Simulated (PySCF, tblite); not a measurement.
# C3H4N2: metal-cation adducts, part 2 of 4

tblite 0.8.0 and PySCF 2.14.0. Atoms count from 0.

## 10. Single point (Ag+): wB97X-D3(BJ)/def2-TZVP

Geometry: atom.

What the job is given:

```
{"job": {"kind": "sp", "xc": "wB97X", "basis": "def2-TZVP", "d3": "d3bj", "grid": 2}, "charge": 1, "multiplicity": 1}
Ag     0.000000     0.000000     0.000000
```

The program printed:

```text
coarse grid: 8208 points
cycle   1  E = -145.8840528231  dE = -9.849e+00  |g| = 2.554e+00  |ddm| = 4.711e+00
cycle   2  E = -145.6683759151  dE =  2.157e-01  |g| = 2.965e+00  |ddm| = 2.458e+00
cycle   3  E = -146.7393553904  dE = -1.071e+00  |g| = 6.780e-02  |ddm| = 1.263e+00
cycle   4  E = -146.7400408414  dE = -6.855e-04  |g| = 7.189e-03  |ddm| = 3.498e-02
cycle   5  E = -146.7400461487  dE = -5.307e-06  |g| = 4.851e-04  |ddm| = 4.336e-03
final grid: 14440 points
cycle   6  E = -146.7400349842  dE = -3.457e-09  |g| = 4.476e-04  |ddm| = 4.134e-04
cycle   7  E = -146.7400349868  dE = -2.550e-09  |g| = 4.237e-04  |ddm| = 3.904e-04
cycle   8  E = -146.7400350080  dE = -2.119e-08  |g| = 5.519e-07  |ddm| = 1.898e-04
cycle   9  E = -146.7400350080  dE = -1.705e-13  |g| = 3.022e-09  |ddm| = 3.608e-07
converged SCF energy = -146.7400350080
```

Run time: 0.43 s. Hardware: 1 thread of Arm Neoverse N1, shared host.

## 11. Optimising the geometry with GFN2-xTB

This step treats C3H4AgN2+, `c1cn[nH]c1.[Ag+]`.

What the job is given:

```
{"job": {"kind": "relax", "xc": "GFN2-xTB", "basis": "xTB"}, "charge": 1, "multiplicity": 1}
C      0.186400     0.994600     0.090000
C      1.211100     0.086100    -0.124900
N      0.787300    -1.172100    -0.203500
N     -0.550400    -1.039200    -0.101300
C     -0.972100     0.215300     0.114000
H      0.220700     2.077700     0.206600
H      2.292000     0.279100    -0.182300
H     -1.108900    -1.877300    -0.122800
H     -2.012400     0.460800     0.221000
Ag    -0.054600     0.047800    -2.062000
```

The program printed:

```text
step      E/eV     max force
  0    -482.30052    2.629
  1    -482.46913    1.971
  2    -482.58274    1.522
  3    -482.75067    0.611
  4    -482.78586    0.603
  5    -482.82182    0.483
  6    -482.84837    0.436
  7    -482.86387    0.463
  8    -482.87509    0.438
  9    -482.89383    0.422
 10    -482.91814    0.442
 11    -482.93922    0.340
 12    -482.95469    0.288
 13    -482.96564    0.311
 14    -482.97629    0.374
 15    -482.99424    0.406
 16    -483.01548    0.398
 17    -483.03328    0.301
 18    -483.04162    0.201
 19    -483.04611    0.203
 20    -483.04992    0.200
 21    -483.05206    0.129
 22    -483.05319    0.083
 23    -483.05399    0.080
 24    -483.05463    0.063
 25    -483.05492    0.045
 26    -483.05502    0.028
 27    -483.05507    0.022
 28    -483.05511    0.014
 29    -483.05514    0.016
 30    -483.05516    0.012
 31    -483.05517    0.009
```

Along the way:

```
step  energy from step 0 (eV)  largest force (eV/Å)
   0                   0.0000                2.6290
   1                  -0.1686                1.9713
   2                  -0.2822                1.5223
   3                  -0.4502                0.6105
   4                  -0.4853                0.6033
   5                  -0.5213                0.4833
   6                  -0.5478                0.4362
   7                  -0.5634                0.4630
   8                  -0.5746                0.4383
   9                  -0.5933                0.4217
  10                  -0.6176                0.4423
  11                  -0.6387                0.3405
  12                  -0.6542                0.2881
  13                  -0.6651                0.3111
  14                  -0.6758                0.3741
  15                  -0.6937                0.4060
  16                  -0.7150                0.3984
  17                  -0.7328                0.3009
  18                  -0.7411                0.2008
  19                  -0.7456                0.2025
  20                  -0.7494                0.2001
  21                  -0.7515                0.1291
  22                  -0.7527                0.0834
  23                  -0.7535                0.0796
  24                  -0.7541                0.0633
  25                  -0.7544                0.0453
  26                  -0.7545                0.0284
  27                  -0.7545                0.0217
  28                  -0.7546                0.0145
  29                  -0.7546                0.0164
  30                  -0.7546                0.0121
  31                  -0.7546                0.0092
```

Close pairs (by a distance rule), those that changed most:

```
  bond  before (Å)  after (Å)  change (Å)
N3–Ag9       2.296      3.241      +0.945
C4–Ag9       2.367      3.088      +0.720
N2–Ag9       2.377      2.856      +0.479
C0–Ag9       2.363      2.458      +0.095
 C0–C1       1.386      1.446      +0.060
 N2–N3       1.348      1.315      -0.033
C1–Ag9       2.314      2.293      -0.021
 C1–H6       1.099      1.086      -0.014
```

The end geometry stands in the next job.

## 12. Vibrational analysis with GFN2-xTB

What the job is given:

```
{"job": {"kind": "ir", "xc": "GFN2-xTB", "basis": "xTB"}, "charge": 1, "multiplicity": 1}
C      0.068898     0.970147    -0.071661
C      1.148356     0.033835    -0.291368
N      0.677737    -1.209961    -0.196903
N     -0.602731    -1.114077     0.086659
C     -1.032111     0.154175     0.176286
H      0.144189     2.029564     0.125839
H      2.219320     0.207913    -0.255624
H     -1.140620    -1.958641     0.248589
H     -2.035751     0.412094     0.457754
Ag     0.551884     0.547792    -2.444891
```

The program printed:

```text
mode    cm-1     km/mol
  1     -28.3      0.78
  2      85.2      0.79
  3     227.8      5.35
  4     594.2      2.81
  5     644.4      1.72
  6     723.8     76.98
  7     783.5     69.57
  8     795.9     34.79
  9     809.9      3.73
 10     857.2      5.61
 11     883.7     10.47
 12     976.6     17.75
 13    1025.5     54.72
 14    1093.7      7.87
 15    1163.4     29.83
 16    1169.3      7.04
 17    1296.3     18.39
 18    1338.5     24.36
 19    1394.5      2.10
 20    1425.0     15.90
 21    3001.5      6.17
 22    3065.2      8.31
 23    3151.8     14.25
 24    3374.3    129.10
ZPE 178.899  H(298)-E 196.951  G(298)-E 96.091 kJ/mol  S 338.28 J/(mol K)
```

Which atoms move in the most intense modes:

```
cm⁻¹  km/mol                               atoms
 724    77.0                             H7 87 %
 784    69.6           H5 73 %, H8 10 %, C0 10 %
 796    34.8                    H6 75 %, C1 14 %
1026    54.7           H5 36 %, H8 23 %, H6 21 %
1163    29.8                    H7 60 %, N2 13 %
1296    18.4  N2 27 %, C0 21 %, C1 15 %, N3 14 %
1338    24.4  N2 30 %, C1 28 %, C4 18 %, C0 15 %
3374   129.1                             H7 93 %
```

## 13. Optimising the geometry at PBE0-D3(BJ)/def2-SVP

This step treats C₃H₄AgN₂+, `c1cn[nH]c1.[Ag+]`.

Settings changed since step 12:

```diff
@@ -1,2 +1,2 @@
-{"job": {"kind": "ir", "xc": "GFN2-xTB", "basis": "xTB"}, "charge": 1, "multiplicity": 1}
+{"job": {"xc": "PBE0", "basis": "def2-SVP", "d3": "d3bj", "grid": 1, "kind": "geom"}, "charge": 1, "multiplicity": 1}
 C      0.068898     0.970147    -0.071661
```

The program printed:

```text
step   0  E = -372.49763886  max force = 0.020111
step   1  E = -372.50013443  max force = 0.007928
step   2  E = -372.50082008  max force = 0.005082
step   3  E = -372.50007781  max force = 0.012973
step   4  E = -372.50096315  max force = 0.006739
step   5  E = -372.50133146  max force = 0.003036
step   6  E = -372.50157657  max force = 0.002829
step   7  E = -372.50180007  max force = 0.001963
step   8  E = -372.50185409  max force = 0.001250
step   9  E = -372.50185990  max force = 0.001118
step  10  E = -372.50186217  max force = 0.000166
optimisation converged
```

Run time: 1.9 min. Hardware: 1 thread of Arm Neoverse N1, shared host.

Relaxation path: (the energy doesn't fall at every step)

```
step  energy from step 0 (eV)  largest force component (eV/Å)
   0                   0.0000                          1.0341
   1                  -0.0679                          0.4077
   2                  -0.0866                          0.2613
   3                  -0.0664                          0.6671
   4                  -0.0905                          0.3465
   5                  -0.1005                          0.1561
   6                  -0.1072                          0.1455
   7                  -0.1132                          0.1009
   8                  -0.1147                          0.0643
   9                  -0.1149                          0.0575
  10                  -0.1149                          0.0085
```

Distances of close pairs at the start and the end, largest changes first:

```
  bond  before (Å)  after (Å)  change (Å)
C1–Ag9       2.293      2.765      +0.472
C0–Ag9       2.458      2.263      -0.196
 C0–C4       1.393      1.414      +0.022
 N2–N3       1.315      1.334      +0.019
 C1–N2       1.333      1.316      -0.017
 C4–H8       1.074      1.090      +0.016
 C0–H5       1.080      1.094      +0.014
 N3–C4       1.342      1.335      -0.007
```

The next job starts from the end point, and lists it.

```
                         at the end point                value
  point group (found at 0.08 Å tolerance)                   C1
rotational constants (GHz, main isotopes)  5.794, 1.369, 1.299
```

## 14. Single point (C3H4AgN2+): wB97X-D3(BJ)/def2-TZVP

Geometry: PBE0-D3(BJ)/def2-SVP.

What the job is given:

```
{"job": {"kind": "sp", "xc": "wB97X", "basis": "def2-TZVP", "d3": "d3bj", "grid": 2}, "charge": 1, "multiplicity": 1}
C      0.189099     0.896699    -0.119006
C      1.218234    -0.115401    -0.121094
N      0.698142    -1.319725    -0.012513
N     -0.618390    -1.130344     0.092931
C     -0.999825     0.148153     0.043686
H      0.305974     1.960154     0.109176
H      2.300013     0.017192    -0.167772
H     -1.221941    -1.943155     0.199478
H     -2.034956     0.460675     0.178995
Ag     0.162910     1.093042    -2.372930
```

The program printed:

```text
coarse grid: 43880 points
cycle   1  E = -370.5996448297  dE = -6.887e+00  |g| = 3.377e+00  |ddm| = 8.993e+00
cycle   2  E = -332.0683610084  dE =  3.853e+01  |g| = 8.343e+00  |ddm| = 2.676e+01
cycle   3  E = -371.6339187024  dE = -3.957e+01  |g| = 1.841e+00  |ddm| = 2.626e+01
cycle   4  E = -372.8550001956  dE = -1.221e+00  |g| = 1.235e+00  |ddm| = 5.627e+00
cycle   5  E = -373.1211093414  dE = -2.661e-01  |g| = 4.445e-01  |ddm| = 1.066e+00
cycle   6  E = -373.1607724578  dE = -3.966e-02  |g| = 2.229e-01  |ddm| = 6.241e-01
cycle   7  E = -373.1744253730  dE = -1.365e-02  |g| = 8.878e-02  |ddm| = 2.385e-01
cycle   8  E = -373.1774021537  dE = -2.977e-03  |g| = 2.338e-02  |ddm| = 2.320e-01
cycle   9  E = -373.1775240138  dE = -1.219e-04  |g| = 1.138e-02  |ddm| = 2.276e-02
cycle  10  E = -373.1775623051  dE = -3.829e-05  |g| = 4.403e-03  |ddm| = 1.734e-02
cycle  11  E = -373.1775705519  dE = -8.247e-06  |g| = 1.537e-03  |ddm| = 1.053e-02
final grid: 91536 points
cycle  12  E = -373.1775267490  dE = -9.878e-07  |g| = 1.263e-03  |ddm| = 6.188e-03
cycle  13  E = -373.1775269339  dE = -1.848e-07  |g| = 1.315e-03  |ddm| = 2.366e-03
cycle  14  E = -373.1775273173  dE = -3.834e-07  |g| = 2.118e-04  |ddm| = 1.035e-03
cycle  15  E = -373.1775273534  dE = -3.610e-08  |g| = 1.273e-04  |ddm| = 5.833e-04
cycle  16  E = -373.1775273734  dE = -1.999e-08  |g| = 2.918e-05  |ddm| = 7.410e-04
cycle  17  E = -373.1775273737  dE = -3.180e-10  |g| = 1.083e-05  |ddm| = 4.379e-05
converged SCF energy = -373.1775273737
```

Run time: 32 s. Hardware: 1 thread of Arm Neoverse N1, shared host; peak memory 0.8 GiB.

## 15. Geometry optimisation with GFN2-xTB

This step treats C3H4N2Na+, `c1cn[nH]c1.[Na+]`.

What the job is given:

```
{"job": {"kind": "relax", "xc": "GFN2-xTB", "basis": "xTB"}, "charge": 1, "multiplicity": 1}
C      0.186400     0.994600     0.090000
C      1.211100     0.086100    -0.124900
N      0.787300    -1.172100    -0.203500
N     -0.550400    -1.039200    -0.101300
C     -0.972100     0.215300     0.114000
H      0.220700     2.077700     0.206600
H      2.292000     0.279100    -0.182300
H     -1.108900    -1.877300    -0.122800
H     -2.012400     0.460800     0.221000
Na     2.145700    -3.112400    -0.901300
```

The program printed:

```text
step      E/eV     max force
  0    -384.76781    1.666
  1    -384.81687    0.800
  2    -384.83331    0.336
  3    -384.84241    0.187
  4    -384.84452    0.186
  5    -384.84821    0.182
  6    -384.85147    0.214
  7    -384.85482    0.186
  8    -384.85838    0.163
  9    -384.86217    0.177
 10    -384.86550    0.211
 11    -384.86845    0.214
 12    -384.87158    0.185
 13    -384.87536    0.228
 14    -384.87857    0.135
 15    -384.88013    0.093
 16    -384.88073    0.067
 17    -384.88111    0.067
 18    -384.88158    0.066
 19    -384.88209    0.072
 20    -384.88275    0.086
 21    -384.88373    0.108
 22    -384.88516    0.146
 23    -384.88671    0.133
 24    -384.88787    0.093
 25    -384.88873    0.106
 26    -384.88967    0.104
 27    -384.89087    0.134
 28    -384.89206    0.113
 29    -384.89278    0.061
 30    -384.89306    0.037
 31    -384.89319    0.032
 32    -384.89330    0.027
 33    -384.89338    0.020
 34    -384.89343    0.018
 35    -384.89347    0.016
 36    -384.89350    0.012
 37    -384.89351    0.008
```

Relaxation path: (not every step is listed)

```
step  energy from step 0 (eV)  largest force (eV/Å)
   0                   0.0000                1.6662
   1                  -0.0491                0.7996
   2                  -0.0655                0.3362
   3                  -0.0746                0.1873
   4                  -0.0767                0.1860
   5                  -0.0804                0.1821
   6                  -0.0837                0.2145
   7                  -0.0870                0.1857
   8                  -0.0906                0.1633
  10                  -0.0977                0.2114
  12                  -0.1038                0.1854
  14                  -0.1108                0.1355
  16                  -0.1129                0.0672
  18                  -0.1138                0.0661
  20                  -0.1149                0.0860
  22                  -0.1173                0.1459
  24                  -0.1201                0.0932
  26                  -0.1219                0.1044
  28                  -0.1243                0.1134
  30                  -0.1252                0.0366
  32                  -0.1255                0.0273
  33                  -0.1256                0.0200
  34                  -0.1256                0.0185
  35                  -0.1257                0.0164
  36                  -0.1257                0.0117
  37                  -0.1257                0.0081
```

Distances of close pairs at the start and the end, largest changes first:

```
  bond  before (Å)  after (Å)  change (Å)
N2–Na9       2.469      2.238      -0.231
 C1–H6       1.099      1.076      -0.023
 C0–H5       1.090      1.070      -0.020
 C0–C4       1.396      1.378      -0.018
 N2–N3       1.348      1.340      -0.008
 C0–C1       1.386      1.393      +0.007
 C4–H8       1.074      1.071      -0.003
 C1–N2       1.330      1.332      +0.002
```

The end geometry stands in the next job.

## 16. Harmonic vibrations with GFN2-xTB

What the job is given:

```
{"job": {"kind": "ir", "xc": "GFN2-xTB", "basis": "xTB"}, "charge": 1, "multiplicity": 1}
C      0.208966     0.935654     0.086623
C      1.208393    -0.001631    -0.167026
N      0.695126    -1.224945    -0.285816
N     -0.624347    -1.073221    -0.108347
C     -0.958525     0.204164     0.116676
H      0.325202     1.989804     0.225464
H      2.267953     0.162144    -0.263228
H     -1.245682    -1.866730    -0.152007
H     -1.971377     0.512560     0.279764
Na     2.293831    -2.725164    -0.736677
```

The program printed:

```text
mode    cm-1     km/mol
  1      72.0     20.18
  2      75.8     16.17
  3     159.1     21.73
  4     564.9     22.41
  5     604.6      2.09
  6     655.3     72.15
  7     790.3     38.07
  8     836.6      0.47
  9     845.9      5.39
 10     863.3      1.95
 11     889.0      1.99
 12    1040.5     35.21
 13    1058.7     18.29
 14    1107.8      8.98
 15    1174.6     31.33
 16    1209.0     22.97
 17    1338.3     24.55
 18    1367.1     51.33
 19    1442.0      2.61
 20    1510.9     16.00
 21    3087.8     12.97
 22    3179.0      2.06
 23    3203.0      1.13
 24    3431.8     51.21
ZPE 182.474  H(298)-E 200.665  G(298)-E 103.400 kJ/mol  S 326.23 J/(mol K)
```

The strongest bands and the atoms that carry them (share of the mass-weighted mode):

```
cm⁻¹  km/mol                               atoms
 655    72.2           H7 54 %, N2 26 %, C1 14 %
 790    38.1           H6 51 %, H8 21 %, C1 12 %
1040    35.2           H6 38 %, H8 31 %, N3 10 %
1175    31.3  H7 36 %, N2 24 %, H6 14 %, N3 12 %
1209    23.0  H7 23 %, N3 18 %, C4 15 %, C0 12 %
1338    24.6  N2 34 %, C1 25 %, C4 17 %, C0 10 %
1367    51.3  C1 25 %, C0 23 %, N3 20 %, N2 12 %
3432    51.2                             H7 93 %
```

## 17. Geometry optimisation at PBE0-D3(BJ)/def2-SVP

This step treats C₃H₄N₂Na+, `c1cn[nH]c1.[Na+]`.

Settings changed since step 16:

```diff
@@ -1,2 +1,2 @@
-{"job": {"kind": "ir", "xc": "GFN2-xTB", "basis": "xTB"}, "charge": 1, "multiplicity": 1}
+{"job": {"xc": "PBE0", "basis": "def2-SVP", "d3": "d3bj", "grid": 1, "kind": "geom"}, "charge": 1, "multiplicity": 1}
 C      0.208966     0.935654     0.086623
```

The program printed:

```text
step   0  E = -387.76389922  max force = 0.012978
step   1  E = -387.76545589  max force = 0.003731
step   2  E = -387.76547535  max force = 0.002839
step   3  E = -387.76555760  max force = 0.000531
step   4  E = -387.76555843  max force = 0.000155
optimisation converged
```

It took 29 s on 1 thread of Arm Neoverse N1, shared host.

Step by step:

```
step  energy from step 0 (eV)  largest force component (eV/Å)
   0                   0.0000                          0.6674
   1                  -0.0424                          0.1919
   2                  -0.0429                          0.1460
   3                  -0.0451                          0.0273
   4                  -0.0451                          0.0080
```

Distances of close pairs at the start and the end, largest changes first:

```
  bond  before (Å)  after (Å)  change (Å)
N2–Na9       2.238      2.272      +0.033
 C4–H8       1.071      1.088      +0.017
 C0–H5       1.070      1.087      +0.017
 C1–H6       1.076      1.091      +0.014
 C0–C1       1.393      1.402      +0.008
 N3–C4       1.339      1.346      +0.006
 C1–N2       1.332      1.338      +0.006
 C0–C4       1.378      1.383      +0.005
```

The end geometry stands in the next job.

```
                         at the end point                value
  point group (found at 0.08 Å tolerance)                   Cs
rotational constants (GHz, main isotopes)  9.554, 1.979, 1.639
```

(Continued in part 3 of 4.)
